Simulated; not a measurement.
C4H6O2 (`CC(=O)CC=O`), charge 0, multiplicity 1.

(1) Give a relaxed structure at PBE0-D4/def2-TZVP (the Gaussian-basis code of the program). (Best estimate.)

Results:

(1) The program gave:
```xyz
12

C    -1.408    0.100    0.790
C    -0.673   -0.621   -0.298
O    -1.230   -1.252   -1.159
C     0.842   -0.535   -0.284
C     1.412    0.832   -0.561
O     0.785    1.851   -0.625
H    -2.476   -0.092    0.708
H    -1.044   -0.215    1.772
H    -1.208    1.171    0.699
H     1.239   -0.845    0.692
H     1.247   -1.231   -1.025
H     2.513    0.836   -0.711
```
This is one stationary point; other conformers may exist.

Wall-clock time of a run on this molecule (12 atoms): PBE0-D4/def2-TZVP relaxation, 33 s. It ran on 4 threads of Intel Xeon 6975P-C. The host was shared, so the time is rough. The program was a development build.
